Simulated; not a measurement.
# 1,3-hydrogen shift

Start structure (CH2OS, closed shell), relaxed at PBE0-D4/def2-TZVP:

```
atom    x (Å)    y (Å)    z (Å)
  H1   0.6847  -1.2618   0.2852
  O2   0.2804  -0.8554  -0.4983
  C3  -0.1931   0.3252  -0.1362
  H4  -0.6577   0.8180  -0.9898
  S5  -0.1142   0.9740   1.3391
```

The step: CH₂OS ([OH][CH][S]) → CH₂OS ([O][CH][SH]); bonds formed: H1–S5; bonds broken: H1–O2. Computed with an electronic-structure code (basis: def2-TZVPP and def2-QZVPP); correlated methods freeze the cores. Extrapolation: Hartree–Fock as exp(−7.88 √X), correlation as X^−2.97. Energies below are by CCSD(T) at an estimated basis limit (MP2 extrapolated from triple and quadruple zeta, plus CCSD(T) − MP2 in triple zeta).

What are the electronic barrier and the energy of the step, from the start structure to the end structure? (An estimate is asked for; the value comes from the calculation.)

The calculation gives: Barrier 30.97 kcal/mol; step energy -0.64 kcal/mol (downhill); reverse barrier, their difference, 31.61 kcal/mol. Barrier and step energy count from the start structure, the reverse barrier from the end structure.

The saddle point: One imaginary mode of 1710i cm⁻¹.
```tsv
pair	start (Å)	saddle (Å)	end (Å)
H1–S5	2.60	1.65	1.34
H1–O2	0.97	1.35	2.61
```

Zero-point energy (harmonic, PBE0-D4): ZPE is 20.02 kcal/mol at the start and 16.21 kcal/mol at the saddle, so the barrier goes from 30.97 to 27.16 kcal/mol.

First-order rate constant out of the start structure at 298 K by transition-state theory, with harmonic vibrational free energies alone and no tunnelling: ΔA‡ = 27.22 kcal/mol, so k = (kB T/h) exp(−ΔA‡/kB T) ≈ 10^-7 s⁻¹ (an order of magnitude at best: rotation, the number of equivalent paths and anharmonicity are left out).

No T1 diagnostic of these runs exceeds 0.023.

Labels in which every atom is bracketed show which atoms are joined, not bond orders.

For scale, one of the runs: CCSD(T)/def2-TZVPP, 132 basis functions, launched by `dft run in.yaml --threads 2 --pin off --events-out ev --progress --plain --max-ram 4352MiB`. Time: 12 s of wall clock on 2 CPU threads of an Intel Xeon Platinum 8488C; the host was shared. Peak host memory: 0.67 GiB.
